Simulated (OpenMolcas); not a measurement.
**BN (boron nitride), step by step**

Wanted: the energy (UHF/STO-3G), then the energy (CASSCF(6,6)/STO-3G), then the energy (CASPT2(6,6)/STO-3G), then the energy (SC-NEVPT2(6,6)/STO-3G), then a single-point energy (MRCI(6,6)/STO-3G) of BN (boron nitride). 

The calculation is run with OpenMolcas 26.06.

1 further run of the same task is left out (set aside as unsound or not needed).

**1. The structure to begin with**

BN has 2 atoms, charge 0, and is taken as a triplet. As SMILES, `B#N`. The B1–N2 distance was set to 1.973 Å, away from the relaxed value.

Bond lengths: B1–N2 1.973 Å.

**2. A single-point energy at UHF/STO-3G (run 1)**

Input file step1.input:

```
* BN Hartree-Fock

&GATEWAY
  BasLib=$CurrDir
  Coord
  2
  angstrom
  B        0.000000       0.000000      -0.681250
  N        0.000000       0.000000       1.291950
  Basis=STO-3G
  Group=NoSym

&SEWARD

&SCF
  UHF
  Spin=3
  Scramble=0.25
  PrOrbitals=1 1
```

The basis set STO-3G is read from a file made from the Basis Set Exchange's data (not shown).

Run with:

```console
$ export MOLCAS_MEM=1860
$ pymolcas step1.input > step1.log
```

Standard output (excerpt; [...] marks lines left out):

```text
--- Start Module: gateway ---
[...]
--- Stop Module: gateway /rc=_RC_ALL_IS_WELL_ ---
--- Start Module: seward ---
[...]
      Basis functions           10
--- Stop Module: seward /rc=_RC_ALL_IS_WELL_ ---
--- Start Module: scf ---
[...]
       Convergence after  34 Iterations
[...]
::    Total SCF energy                                -77.8854426954
[...]
      Total spin, S                                     1.1991937626
[...]
      Total electronic charge=   12.000000
      Total            charge=   -0.000000
[...]
      Dipole Moment (debye):
      Origin of the operator (angstrom)=    0.0000    0.0000    0.4234
                   X=  4.1000E-02               Y=  7.4594E-03               Z= -9.7997E-01           Total=  9.8085E-01
      Quadrupole Moment (debye*angstrom):
[...]
--- Stop Module: scf /rc=_RC_ALL_IS_WELL_ ---
[...]
```

It took 1.8 s on 1 thread of Arm Neoverse V2, shared host; peak memory 0.37 GiB.

**3. The energy at CASSCF(6,6)/STO-3G (run 2)**

Input file step2.inp:

```
>>> EXPORT MOLCAS_PRINT=2

&GATEWAY
 BasLib
 $CurrDir
 Coord
 2
 angstrom
 B        0.000000       0.000000      -0.681250
 N        0.000000       0.000000       1.291950
 Basis
 STO-3G
 Group
 NoSym

&SEWARD

&RASSCF
 FileOrb
 $CurrDir/step1.UnaOrb
 Spin
 3
 Nactel
 6 0 0
 Inactive
 3
 Ras2
 6
 OrbListing
 Nothing
```

The basis set STO-3G is read from a file made from the Basis Set Exchange's data (not shown).

Run with:

```console
$ export MOLCAS_MEM=1860
$ pymolcas step2.inp > step2.log
```

Standard output (excerpt; [...] marks lines left out):

```text
--- Start Module: gateway ---
[...]
--- Stop Module: gateway /rc=_RC_ALL_IS_WELL_ ---
--- Start Module: seward ---
[...]
      Basis functions           10
--- Stop Module: seward /rc=_RC_ALL_IS_WELL_ ---
--- Start Module: rasscf ---
[...]
      Number of active orbitals                  6
[...]
      Spin quantum number                      1.0
[...]
      Active orbitals                            6
[...]
      Number of CSFs                           189
[...]
      Number of root(s) required                 1
[...]
      Convergence after 10 iterations
[...]
      printout of CI-coefficients larger than  0.05 for root  1
      energy=     -77.938213
      conf/sym  111111     Coeff  Weight
             1  22uu00  -0.93575 0.87563
            14  2udu0u  -0.12429 0.01545
            32  2uud0u   0.07092 0.00503
            34  2uuu0d   0.10374 0.01076
            35  2uu0ud   0.05724 0.00328
            80  20uu02   0.20262 0.04105
[...]
      Natural orbitals and occupation numbers for root  1
      sym 1:   1.928263   1.854652   1.000000   0.996833   0.081795   0.138458
      ************************************************************************************************************************
      *                                                    Final results                                                     *
[...]
::    RASSCF root number  1 Total energy:    -77.93821300
[...]
      Total electronic charge=   12.000000
      Total            charge=   -0.000000
[...]
      Dipole Moment (debye):
      Origin of the operator (angstrom)=    0.0000    0.0000    0.4234
                   X=  5.0364E-05               Y= -1.7551E-04               Z= -8.6138E-01           Total=  8.6138E-01
      Quadrupole Moment (debye*angstrom):
[...]
--- Stop Module: rasscf /rc=_RC_ALL_IS_WELL_ ---
[...]
```

Wall time 1.6 s (1 thread of Arm Neoverse V2, shared host); peak memory 0.37 GiB.

**4. A single-point energy at CASPT2(6,6)/STO-3G (run 3)**

Input file step3.input:

```
>>> EXPORT MOLCAS_PRINT=2

&GATEWAY
 BasLib
 $CurrDir
 Coord
 2
 angstrom
 B        0.000000       0.000000      -0.681250
 N        0.000000       0.000000       1.291950
 Basis
 STO-3G
 Group
 NoSym

&SEWARD

&RASSCF
 FileOrb
 $CurrDir/step2.RasOrb
 Spin
 3
 Nactel
 6 0 0
 Inactive
 3
 Ras2
 6
 OrbListing
 Nothing

&CASPT2
 Imaginary
 0.1
 Frozen
 2
```

The basis set STO-3G is read from a file made from the Basis Set Exchange's data (not shown).

Run with:

```console
$ export MOLCAS_MEM=1860
$ pymolcas step3.input > step3.log
```

Standard output:

```text
--- Start Module: gateway ---

                                              &GATEWAY

                       available to each process: 1.9 GB of memory, 1 thread

 Basis Set     1 Label: B.STO-3G
 Basis set is read from library:.
 basistype.tbl is not found

 Basis Set     2 Label: N.STO-3G
 Basis set is read from library:.
 basistype.tbl is not found

++    Symmetry information:
      ---------------------

                    Character Table for C1

                             E
                    a        1  x, y, xy, Rz, z, xz, Ry, yz, Rx, I
--

++    Basis set information:
      ----------------------

      Basis set label: B.STO-3G.........

      Electronic valence basis set:
      ------------------
      Associated Effective Charge   5.000000 au
      Associated Actual Charge      5.000000 au
      Nuclear Model: Point charge

      Shell  nPrim  nBasis  Cartesian Spherical Contaminant
         s       6       2        X
         p       3       1        X

      Basis set label: N.STO-3G.........

      Electronic valence basis set:
      ------------------
      Associated Effective Charge   7.000000 au
      Associated Actual Charge      7.000000 au
      Nuclear Model: Point charge

      Shell  nPrim  nBasis  Cartesian Spherical Contaminant
         s       6       2        X
         p       3       1        X
--

++    Molecular structure info:
      -------------------------

                    ************************************************
                    **** Cartesian Coordinates / bohr, angstrom ****
                    ************************************************

     Center  Label                x              y              z                     x              y              z
        1      B1               0.000000       0.000000      -1.287376              0.000000       0.000000      -0.681250
        2      N2               0.000000       0.000000       2.441432              0.000000       0.000000       1.291950
--

            Nuclear Potential Energy              9.38637866 au

--- Stop Module: gateway /rc=_RC_ALL_IS_WELL_ ---

--- Start Module: seward ---

                                              &SEWARD

                       available to each process: 1.9 GB of memory, 1 thread

               SEWARD will generate:
                  Multipole Moment integrals up to order  2
                  Kinetic Energy integrals
                  Nuclear Attraction integrals (point charge)
                  One-Electron Hamiltonian integrals
                  Velocity integrals
                  Orbital angular momentum around (  0.0000   0.0000   0.8002 )
                  Velocity quadrupole around (  0.0000   0.0000   0.8002 )
                  Two-Electron Repulsion integrals

                   Integrals are discarded if absolute value <: 1.00E-14
                   Integral cutoff threshold is set to       <: 1.00E-16

            Nuclear Potential Energy              9.38637866 au

      Basis set specifications :
      Symmetry species         a
      Basis functions           10

--- Stop Module: seward /rc=_RC_ALL_IS_WELL_ ---

--- Start Module: rasscf ---

                                              &RASSCF

                       available to each process: 1.9 GB of memory, 1 thread

      Header of the ONEINT file:
      --------------------------

      OrdInt status: non-squared

      Cartesian coordinates in angstrom:
      -----------------------------------------------------
      No.  Label        X            Y            Z
      -----------------------------------------------------
       1   B1         0.00000000   0.00000000  -0.68125000
       2   N2         0.00000000   0.00000000   1.29195000
      -----------------------------------------------------
      Nuclear repulsion energy =    9.38637866

++    Wave function specifications:
      -----------------------------

      Number of closed shell electrons           6
      Number of electrons in active shells       6
      Max number of holes in RAS1 space          0
      Max nr of electrons in RAS3 space          0
      Number of inactive orbitals                3
      Number of active orbitals                  6
      Number of secondary orbitals               1
      Spin quantum number                      1.0
      State symmetry                             1
--

++    Orbital specifications:
      -----------------------

      Symmetry species                           1
                                                 a
      Frozen orbitals                            0
      Inactive orbitals                          3
      Active orbitals                            6
      RAS1 orbitals                              0
      RAS2 orbitals                              6
      RAS3 orbitals                              0
      Secondary orbitals                         1
      Deleted orbitals                           0
      Number of basis functions                 10
--

++    CI expansion specifications:
      ----------------------------

      Number of CSFs                           189
      Number of determinants                   225
      Number of root(s) required                 1
      Root chosen for geometry opt.              1
      CI root used                               1

      highest root included in the CI            1
      max. size of the explicit Hamiltonian    189
--

++    Optimization specifications:
      ----------------------------

      RASSCF algorithm: Conventional
      Maximum number of macro iterations       200
      Maximum number of SX iterations          100
      Threshold for RASSCF energy            1.000E-08
      Threshold for max MO rotation          1.000E-01
      Threshold for max BLB element          1.000E-04
      Level shift parameter                  5.000E-01
      Make Quasi-Newton update
--

      The MO-coefficients are taken from the file:
      step2.RasOrb
      Title: RASSCF average (pseudo-natural) orbitals

      Total molecular charge    0.00

      ************************************************************************************************************************
      *                                            Wave function control section                                             *
      ************************************************************************************************************************

                                         RASSCF iterations: Energy and convergence statistics
                                         ----------------------------------------------------

          iter iter root      energy       change     param      element    value   shift minimum  type update hh:mm:ss
 Nr of preliminary CI iterations:   1
        1   1    4    1   -77.93821300    0.00E+00   2.58E-05    5  10 1  1.19E-05   0.21   0.00    SX    NO    0:00:00
        2   1    4    1   -77.93821300   -5.41E-10   2.30E-05    5  10 1  1.07E-05   0.21   0.00    SX    NO    0:00:00
        3   1    4    1   -77.93821300   -3.81E-10   2.06E-05    5  10 1  9.64E-06   0.21   0.00    SX    NO    0:00:00
        4   1    4    1   -77.93821300   -2.97E-10  -1.84E-05    5  10 1  8.65E-06   0.21   0.00    SX    NO    0:00:00
      Convergence after  4 iterations
        5   1    4    1   -77.93821300   -2.37E-10  -1.84E-05    5  10 1  7.75E-06   0.21   0.00    SX    NO    0:00:00

      ************************************************************************************************************************
                                                      Wave function printout:
                       occupation of active orbitals, and spin coupling of open shells (u,d: Spin up or down)
      ************************************************************************************************************************

      Note: transformation to natural orbitals
      has been made, which may change the order of the CSFs.

      printout of CI-coefficients larger than  0.05 for root  1
      energy=     -77.938213
      conf/sym  111111     Coeff  Weight
             1  22uu00  -0.93575 0.87563
            14  2udu0u  -0.12429 0.01545
            32  2uud0u   0.07092 0.00503
            34  2uuu0d   0.10374 0.01076
            35  2uu0ud   0.05724 0.00328
            80  20uu02   0.20262 0.04105
            83  uduu20   0.10543 0.01112
            89  uduu02  -0.06380 0.00407
            92  02uu20   0.14306 0.02046

      Natural orbitals and occupation numbers for root  1
      sym 1:   1.928262   1.854652   1.000000   0.996833   0.081794   0.138458

      ************************************************************************************************************************
      *                                                    Final results                                                     *
      ************************************************************************************************************************

++    Final optimization conditions:
      ------------------------------

      Average CI energy                             -77.93821300
      RASSCF energy for state  1                    -77.93821300
      Super-CI energy                                -0.00000000
      RASSCF energy change                           -0.00000000
      Max change in MO coefficients               1.813E-05
      Max non-diagonal density matrix element    -1.844E-05
      Maximum BLB matrix element                  7.752E-06
      (orbital pair   5,  10 in symmetry   1)
      Norm of electronic gradient            8.552E-06
--

      Final state energy(ies):
      ------------------------

::    RASSCF root number  1 Total energy:    -77.93821300
      Von Neumann Entropy (Root   1) =  1.60776

      Mulliken population analysis for root number:  1
      -----------------------------------------------

++    Molecular charges:
      ------------------

      Mulliken charges per centre
      ---------------------------

                B1      N2
      Total    4.8525  7.1475

      N-E      0.1475 -0.1475

      Total electronic charge=   12.000000

      Total            charge=   -0.000000
--

      Expectation values of various properties for root number:  1
      -----------------------------------------------------------

++    Molecular properties:
      ---------------------

      Charge (e):
                      =   -0.0000
      Dipole Moment (debye):
      Origin of the operator (angstrom)=    0.0000    0.0000    0.4234
                   X=  2.4167E-05               Y= -1.1391E-04               Z= -8.6138E-01           Total=  8.6138E-01
      Quadrupole Moment (debye*angstrom):
      Origin of the operator (angstrom)=    0.0000    0.0000    0.4234
                  XX= -8.8021E+00              XY= -2.7728E-02              XZ= -3.5593E-05              YY= -8.6552E+00
                  YZ=  2.0643E-04              ZZ= -1.3120E+01
      In traceless form (debye*angstrom)
                  XX=  2.0854E+00              XY= -4.1592E-02              XZ= -5.3389E-05              YY=  2.3057E+00
                  YZ=  3.0965E-04              ZZ= -4.3910E+00
--

      Mulliken spin population analysis for root number:  1
      ---------------------------------------------------

++    Molecular charges:
      ------------------

      Mulliken spin population per centre
      ---------------------------

                B1      N2
      Total   -0.1585  2.1585

      Total electronic spin=    2.000000
--

      Average orbitals are written to the RASORB file
      Natural orbitals for root   1 are written to the RASORB.1 file
      Spin density orbitals for root   1 are written to the SPDORB.1 file

--- Stop Module: rasscf /rc=_RC_ALL_IS_WELL_ ---

--- Start Module: caspt2 ---

                                              &CASPT2

                       available to each process: 1.9 GB of memory, 1 thread

 ###############################################################################
 ###    WARNING: User changed nr of frozen orbitals.                         ###
 ###############################################################################

++    Wave function specifications:
      -----------------------------

      Number of closed shell electrons           2
      Number of electrons in active shells       6
      Max number of holes in RAS1 space          0
      Max number of electrons in RAS3 space      0
      Number of inactive orbitals                1
      Number of active orbitals                  6
      Number of secondary orbitals               1
      Spin quantum number                      1.0
      State symmetry                             1
      Number of CSFs                           189
      Number of CASSCF root(s) available         1
      CASPT2 state passed to geometry opt.       1
      A file JOBMIX will be created
      This is a CASSCF or RASSCF reference function
--

++    Orbital specifications:
      -----------------------

      Symmetry species                           1
                                                 a
      Frozen orbitals                            2
      Inactive orbitals                          1
      Active orbitals                            6
      Secondary orbitals                         1
      Deleted orbitals                           0
      Number of basis functions                 10
--

++    CASPT2 specifications:
      ----------------------

      Type of calculation                        SS-CASPT2
      Fock operator                              state-specific
      IPEA shift                                 0.25
      Real shift                                 0.00
      Imaginary shift                            0.10
      The input orbitals will be transformed to quasi-canonical
--

--------------------------------------------------------------------------------
 Estimated memory requirements:
  POLY3 :                   263366
  RHS:                      273996
  SIGMA :                   250864
  PRPCTL:                        0
 Available workspace:    232486783

++ CASPT2 computation for group   1

********************************************************************************
 Multi-State initialization phase begins for group   1
--------------------------------------------------------------------------------
********************************************************************************
 Compute H0 matrices for state    1
--------------------------------------------------------------------------------
--------------------------------------------------------------------------------
 H0 matrices have been computed.

********************************************************************************
  CASPT2 EQUATION SOLUTION
--------------------------------------------------------------------------------
 Invalid disk address                    -8
 I/O error in DaFile_checkarg
 Unit =                    45

--- Stop Module: caspt2 /rc=-6 ---

.########################.
.# Non-zero return code #.
.########################.

    Timing: Wall=1.29 User=1.05 System=0.23
```

Run time: 1.5 s. Hardware: 1 thread of Arm Neoverse V2, shared host; peak memory 0.37 GiB.

The job broke off with an error.

[end of part 1 of 2]
